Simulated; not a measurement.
A run for the program: R-CCSD(T)/aug-cc-pVDZ on C2H6O (SMILES COC) with ghost functions.

Input:
```yaml
crystal:
  periodic: [false, false, false]
  atoms:
    - {symbol: C, position_ang: [0.70413593, 0.76513287, 4.14546770]}
    - {symbol: O, position_ang: [-0.65422372, 0.48529384, 3.88559690]}
    - {symbol: C, position_ang: [-0.96568467, -0.88204668, 4.04156606]}
    - {symbol: H, position_ang: [1.36418799, 0.21960856, 3.45917535]}
    - {symbol: H, position_ang: [0.97566339, 0.50091282, 5.17568127]}
    - {symbol: H, position_ang: [0.85021757, 1.83424850, 4.00080564]}
    - {symbol: H, position_ang: [-0.38490424, -1.50677875, 3.35113933]}
    - {symbol: H, position_ang: [-2.02490484, -1.00241527, 3.82060509]}
    - {symbol: H, position_ang: [-0.77113459, -1.22082978, 5.06735452]}
basis:
  gaussian:
    orbitals: aug-cc-pVDZ
    ghost_atoms:
      - {symbol: C, position_ang: [0.51837406, -0.50382232, 0.28773583]}
      - {symbol: C, position_ang: [-0.39772935, 0.43655513, 0.46909878]}
      - {symbol: H, position_ang: [0.85996145, -0.79038651, -0.69979840]}
      - {symbol: H, position_ang: [0.96667999, -1.02877161, 1.12300992]}
      - {symbol: H, position_ang: [-0.73507478, 0.71854131, 1.45917579]}
      - {symbol: H, position_ang: [-0.84210873, 0.95753336, -0.37098124]}
magnetization: {spin_polarized: false}
correlation: {method: ccsd_t, electrons: outside_noble_gas}
scf: {lower_state_search: off}
```

The head of its log:

```
WARN dft: RAYON_NUM_THREADS=2 ignored (pool sized by the plan → 2); use --threads N
Functional definition: HF
these checks for a lower state are left out or cut short: stability, starts, cluster_reference, orbital_swaps, neighbouring_geometries, increment
integrals: 0.95 GiB planned
1784 factors; integrals over basis functions are off by at most 9.4e-4 eV
mean field: 0.64 GiB planned
mean field evaluation 1: about -4190.7765 eV, gradient 2.9e1 eV
mean field evaluation 2: about -4190.7771 eV, gradient 2.9e1 eV
mean field evaluation 4: about -4192.8879 eV, gradient 3.9e0 eV
mean field evaluation 8: about -4192.9255 eV, gradient 9.2e-5 eV
mean field -4192.92554695 eV, -154.0871717834 hartree, gradient 8.3e-7 eV, S^2 0.000000; 0 other end points of the search recorded, 0 dependent functions left out
3 core orbitals not correlated
reference -4192.92554695 eV, -154.0871717834 hartree; 10, 10 occupied and 192, 192 virtual orbitals, 1784 factors
```

Task: Predict the final total energy.

Result: -154.6459 hartree (reference determinant -154.0872, T1 diagnostic 0.011).
